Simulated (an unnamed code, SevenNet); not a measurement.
For Se (R-3, No. 148), the machine-learned potential SevenNet-l3i5 (trained on PBE and PBE+U data) gives:

```
Item                   Value
------------------  --------
lattice constant a  10.590 Å
c axis length        6.722 Å
```

What does r²SCAN-D4 (plane waves, PAW; the unnamed code) give for the same quantities?


- lattice constant a: 11.286 Å (rises by 6.6 %)
- lattice parameter c: 4.537 Å (drops by 33 %)

Changes are worked out from the printed values.

Unless a cell is named, each level is at its own relaxed cell (SevenNet-l3i5 36.27, r²SCAN-D4 27.81 Å³/atom).

Caveats: the cell has another shape than the first-principles one, perhaps another minimum in the same group (SevenNet-l3i5). The unnamed code's density-functional and Hartree–Fock values are scalar-relativistic unless marked +SOC, with PAW data made under PBE.
